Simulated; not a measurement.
A first try at a composite energy at a relaxed geometry of CH3Cl, SMILES CCl, using the DFT code, driven from Python.

Notebook, run cell by cell (the value of a cell's last expression is shown):

**Cell 1**
```python
import itertools
import warnings

import dft as az
from ase.data import atomic_numbers, covalent_radii
import numpy as np
```

**Cell 2**
```python
GEOMETRY = """
C    -0.08320   -0.02820    0.06720
Cl    1.43920   -0.27710   -0.69270
H    -0.31760   -0.70560    0.84490
H    -0.83790   -0.08630   -0.70390
H    -0.15060    1.02360    0.44300
"""
```

**Cell 3**
```python
warnings.simplefilter("ignore", az.DeckWarning)
```

**Cell 4**
```python
ch3cl = az.Crystal.molecule()
for line in GEOMETRY.strip().splitlines():
    symbol, *xyz = line.split()
    ch3cl = ch3cl.atom(symbol, [float(v) for v in xyz])
```

**Cell 5**
```python
setup = ch3cl.calculation()
setup = setup.basis(gaussian="def2-SVP")
setup = setup.functional("pbe0")
setup = setup.basis(500)
symbols = [site.symbol for site in ch3cl.cartesian_sites]
start = np.array([site.position_ang for site in ch3cl.cartesian_sites], dtype=float)
rep = setup.relax(force_tolerance=0.01, max_steps=30).run(threads=1, pin="off").report
end = np.array(rep["positions_ang"])
# pairs closer than 1.2 times the sum of covalent radii, before or after
radius = [covalent_radii[atomic_numbers[s]] for s in symbols]
span = lambda where, i, j: np.linalg.norm(where[i] - where[j])
bonded = [(i, j) for i, j in itertools.combinations(range(len(symbols)), 2) if min(span(start, i, j), span(end, i, j)) < 1.2 * (radius[i] + radius[j])]
print("pair        before    after (A)")
for i, j in bonded:
    print(f"{symbols[i]}{i}-{symbols[j]}{j}".ljust(10), f"{span(start, i, j):8.4f} {span(end, i, j):8.4f}")
```
Output:
```text
Traceback (most recent call last):
  File "<cell 5>", line 7, in <module>
    rep = setup.relax(force_tolerance=0.01, max_steps=30).run(threads=1, pin="off").report
          ~~~~~~~~~~~~~~~~~~~~~~~~~~~~~~~~~~~~~~~~~~~~~~~~~~~^^^^^^^^^^^^^^^^^^^^^^
  ...
dft.RefusalError: invalid value for `basis.gaussian`: such a run doesn't read basis.ecutwfc; remove what it names
```

Find the fault and give the corrected session.


```diff
--- before
+++ after
@@
 setup = setup.functional("pbe0")
-setup = setup.basis(500)
 symbols = [site.symbol for site in ch3cl.cartesian_sites]
 start = np.array([site.position_ang for site in ch3cl.cartesian_sites], dtype=float)
-rep = setup.relax(force_tolerance=0.01, max_steps=30).run(threads=1, pin="off").report
+rep = setup.relax(force_tolerance=0.01, max_steps=100).run(threads=1, pin="off").report
 end = np.array(rep["positions_ang"])
```

The cells in order, each with its output:

(earlier cells as before)

```python
setup = ch3cl.calculation()
setup = setup.basis(gaussian="def2-SVP")
setup = setup.functional("pbe0")
symbols = [site.symbol for site in ch3cl.cartesian_sites]
start = np.array([site.position_ang for site in ch3cl.cartesian_sites], dtype=float)
rep = setup.relax(force_tolerance=0.01, max_steps=100).run(threads=1, pin="off").report
end = np.array(rep["positions_ang"])
# pairs closer than 1.2 times the sum of covalent radii, before or after
radius = [covalent_radii[atomic_numbers[s]] for s in symbols]
span = lambda where, i, j: np.linalg.norm(where[i] - where[j])
bonded = [(i, j) for i, j in itertools.combinations(range(len(symbols)), 2) if min(span(start, i, j), span(end, i, j)) < 1.2 * (radius[i] + radius[j])]
print("pair        before    after (A)")
for i, j in bonded:
    print(f"{symbols[i]}{i}-{symbols[j]}{j}".ljust(10), f"{span(start, i, j):8.4f} {span(end, i, j):8.4f}")
```

    pair        before    after (A)
    C0-Cl1       1.7196   1.7753
    C0-H2        1.0577   1.0971
    C0-H3        1.0805   1.0972
    C0-H4        1.1190   1.0972

```python
minimum = az.Crystal.molecule()
for symbol, place in zip(symbols, end):
    minimum = minimum.atom(symbol, place.tolist())
at_minimum = minimum.calculation()
# MP2 extrapolated to the basis limit, plus the small-basis difference CCSD(T) - MP2
level = lambda method, basis: at_minimum.basis(gaussian=basis).correlation(method).run(threads=1, pin="off").report
small, large, cluster = level("mp2", "cc-pVDZ"), level("mp2", "cc-pVTZ"), level("ccsd_t", "cc-pVDZ")
corr = lambda each: (each["free_energy_ev"] - each["reference_energy_ev"]) / 27.211386246
mp2_limit = (27 * corr(large) - 8 * corr(small)) / 19
pieces = {"HF / cc-pVTZ": large["reference_energy_ev"] / 27.211386246, "MP2 correlation, DZ-TZ limit": mp2_limit, "CCSD(T) - MP2 / cc-pVDZ": corr(cluster) - corr(small)}
for name, value in pieces.items():
    print(f"{name:32s} {value:14.6f} Ha")
print(f"{'sum':32s} {sum(pieces.values()):14.6f} Ha")
print("T1 diagnostic", round(cluster["correlation"]["coupled_cluster"]["t1_diagnostic"], 4))
```

    HF / cc-pVTZ                        -499.147010 Ha
    MP2 correlation, DZ-TZ limit          -0.409569 Ha
    CCSD(T) - MP2 / cc-pVDZ               -0.037032 Ha
    sum                                 -499.593611 Ha
    T1 diagnostic 0.007

Total energies depend on the basis set; only differences at equal settings carry meaning. The sum leaves out core correlation, relativity, the Hartree-Fock basis error and zero-point energy; a DZ-TZ extrapolation is rough. Inner cores stay frozen, so this is valence correlation. For Al to Cl the sets with a tight d function, cc-pV(X+d)Z, are usual. An extrapolation from small basis sets is rough. Processor time in the engine: 14 s on 1 thread of Intel(R) Xeon(R) Processor @ 2.50GHz (Skylake/Cascade Lake), on a shared host, peak memory 0.21 GiB.

(A comment or docstring line of the script was reworded after the run, the code is as it ran; lines on the test bed's own set-up are left out of the output.)
